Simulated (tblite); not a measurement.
Compound: C₃H₇P.
Atom-mapped SMILES: `[CH3:1][C@@H:2]1[CH2:3][PH:4]1` (hydrogens: H5, H6, H7 on C1; H8 on C2; H9, H10 on C3; H11 on P4)

Computed with GFN2-xTB (tblite), gas phase: L-BFGS steps from a force-field or distance-geometry start until the largest atomic force falls under 0.01 eV/Å.

At the end of the run (lengths in Å): C2–P4 1.855, C2–C3 1.500, C2–H8 1.087, P4–H11 1.401, C1–C2 1.507, C3–P4 1.850, C1–H7 1.089, C2–P4–H11 94.5°, C3–P4–H11 94.6°, C1–C2–H8 113.4°, P4–C3–H10 117.4°, C1–C2–C3–P4 -113°, C1–C2–P4–C3 112°.

Question: These geometries were met on the way; a selection of coordinates is given. Order them by energy above the end point, lowest first.
A. C2–P4 1.848, C2–C3 1.502, C2–H8 1.086, P4–H11 1.410, C1–C2 1.497, C3–P4 1.861, C1–H7 1.088, C2–P4–H11 97.8°, C3–P4–H11 97.2°, C1–C2–H8 111.5°, P4–C3–H10 115.0°, C1–C2–C3–P4 -112°, C1–C2–P4–C3 113°
B. C2–P4 1.867, C2–C3 1.502, C2–H8 1.088, P4–H11 1.414, C1–C2 1.505, C3–P4 1.854, C1–H7 1.087, C2–P4–H11 95.7°, C3–P4–H11 95.7°, C1–C2–H8 112.3°, P4–C3–H10 116.8°, C1–C2–C3–P4 -112°, C1–C2–P4–C3 113°
C. C2–P4 1.856, C2–C3 1.500, C2–H8 1.087, P4–H11 1.402, C1–C2 1.507, C3–P4 1.851, C1–H7 1.088, C2–P4–H11 94.5°, C3–P4–H11 94.5°, C1–C2–H8 113.3°, P4–C3–H10 117.6°, C1–C2–C3–P4 -113°, C1–C2–P4–C3 113°
D. C2–P4 1.827, C2–C3 1.485, C2–H8 1.100, P4–H11 1.408, C1–C2 1.496, C3–P4 1.854, C1–H7 1.096, C2–P4–H11 98.5°, C3–P4–H11 97.9°, C1–C2–H8 110.4°, P4–C3–H10 114.6°, C1–C2–C3–P4 -112°, C1–C2–P4–C3 114°
E. C2–P4 1.861, C2–C3 1.500, C2–H8 1.089, P4–H11 1.404, C1–C2 1.509, C3–P4 1.849, C1–H7 1.090, C2–P4–H11 94.7°, C3–P4–H11 94.8°, C1–C2–H8 112.5°, P4–C3–H10 117.8°, C1–C2–C3–P4 -113°, C1–C2–P4–C3 113°

Answer: C (0.001 eV), E (0.003 eV), B (0.010 eV), A (0.030 eV), D (0.052 eV).

| step | E above end (eV) | rms distance from the end, all atoms (Å) | largest force (eV/Å) | rms shift of all bonds from the end (Å) |
| --- | --- | --- | --- | --- |
| 11 | 0.001 | 0.012 | 0.030 | 0.001 |
| 5 | 0.003 | 0.018 | 0.091 | 0.002 |
| 3 | 0.010 | 0.023 | 0.273 | 0.006 |
| 1 | 0.030 | 0.032 | 0.407 | 0.006 |
| 0 | 0.052 | 0.036 | 0.878 | 0.012 |

Rows stand in the order of the answer.

The GFN2-xTB geometry optimisation behind this (11 atoms in its input) took 0.06 s on one thread of Arm Neoverse V2, with a peak memory of 0.18 GiB. The host was shared, so the time is rough.
